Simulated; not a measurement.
**CH4Si: test of scalar relativity, by script**

Aim: a test of scalar relativity, for CH4Si, run from a script. SMILES: [CH][SiH3].

Program: an electronic-structure code, driven from Python. The levels of theory stand in the script. These are calculated values, not measurements.

## 1. The system

Bond lengths: C1–Si2 1.867 Å, C1–H3 1.109 Å, Si2–H4 1.471 Å, Si2–H5 1.470 Å, Si2–H6 1.470 Å. Angles: C1–Si2–H4 109.4°, C1–Si2–H5 109.5°, C1–Si2–H6 109.4°, H4–Si2–H5 109.5°, H4–Si2–H6 109.5°, H5–Si2–H6 109.5°, Si2–C1–H3 109.4°.

Input file ch4si.xyz:

```xyz
6

C     1.26990   -0.46180   -0.49330
Si   -0.47200    0.00910   -0.01490
H     1.98860    0.05430    0.17570
H    -0.72240   -0.39140    1.37770
H    -1.42550   -0.67460   -0.90120
H    -0.63870    1.46440   -0.14390
```

## 2. The script

Input file ch4si_x2c.py:

```python
"""Scalar relativity in CH4Si."""

import warnings

import dft as az
import numpy as np

XC = "PBE0"
VDW = "d3bj"


def main() -> None:
    warnings.simplefilter("ignore", az.DeckWarning)

    mol = az.Crystal.molecule_from_extxyz("ch4si.xyz")

    base = (
        mol.calculation()
        .functional(XC, dispersion=VDW)
        .spin("collinear", total=2)
        .accuracy("high")
        .scf(lower_state_search="off")
        .forces()
    )
    # a set contracted for a scalar-relativistic Hamiltonian goes with the relativistic run
    sets = {"none": "cc-pVTZ", "scalar": "cc-pVTZ-DK"}
    found = {kind: base.basis(gaussian=basis).pseudopotentials(relativity=kind).run().report for kind, basis in sets.items()}
    for kind, each in found.items():
        dipole = 4.803205 * np.linalg.norm(each["charge_distribution"]["dipole_moment_e_ang"])
        print(f"{kind:7s} E = {each['free_energy_ev']:.4f} eV  dipole {dipole:.3f} D  largest force component {np.abs(each['forces_ev_ang']).max():.4f} eV/A")
    print(f"relativity lowers the total energy by {found['none']['free_energy_ev'] - found['scalar']['free_energy_ev']:.3f} eV")


if __name__ == "__main__":
    main()
```

## 3. What the engine is handed

The package turns the script's settings into the engine's input (first run):

```yaml
crystal:
  periodic: [false, false, false]
  atoms:
    - { symbol: C, position_ang: [1.2699, -0.4618, -0.4933] }
    - { symbol: Si, position_ang: [-0.472, 0.0091, -0.0149] }
    - { symbol: H, position_ang: [1.9886, 0.0543, 0.1757] }
    - { symbol: H, position_ang: [-0.7224, -0.3914, 1.3777] }
    - { symbol: H, position_ang: [-1.4255, -0.6746, -0.9012] }
    - { symbol: H, position_ang: [-0.6387, 1.4644, -0.1439] }
accuracy: high
basis:
  gaussian:
    orbitals: cc-pVTZ
hamiltonian:
  xc: pbe0
  dispersion: d3bj
  pseudopotentials:
    relativity: none
magnetization:
  spin_polarized: true
  initial_magnetization: 2.0
scf:
  lower_state_search: "off"
output:
  forces: true
```

## 4. The run

Run with:

```
$ python ch4si_x2c.py
```

The program printed:

```text
none    E = -8971.5370 eV  dipole 0.716 D  largest force component 1.5281 eV/A
scalar  E = -8988.4676 eV  dipole 0.717 D  largest force component 1.5302 eV/A
relativity lowers the total energy by 16.931 eV
```

Run time: 20 s. Hardware: 1 thread of Arm Neoverse V2, shared host; peak memory 0.42 GiB.

## 5. What changed from run to run

The engine's inputs for the other runs:

Run 2, against run 1:

```diff
@@ -13 +13 @@
-    orbitals: cc-pVTZ
+    orbitals: cc-pVTZ-DK
@@ -18 +18 @@
-    relativity: none
+    relativity: scalar
```

## 6. The engine's runs

One row for each of the 2 runs:

```
run       basis  relativity  energy (eV)  <S²>  SCF cycles  CPU time (s)
  1     cc-pVTZ        none   -8971.5370  2.01          24            10
  2  cc-pVTZ-DK      scalar   -8988.4676  2.01          24           9.7
```

## 7. Results

```
                                 quantity      value
relativistic lowering of the total energy  16.931 eV
                            runs compared          2
```

In words: The total moves by -16.9 eV, nearly all in the cores, and the dipole from 0.72 to 0.72 D. Notes:
- The geometry is a force-field or estimated start, not a minimum of this method. The basis set changes with the Hamiltonian (a set recontracted for scalar relativity), and most of the change in the total lies in the cores.
- The species is open-shell (spin multiplicity 3).
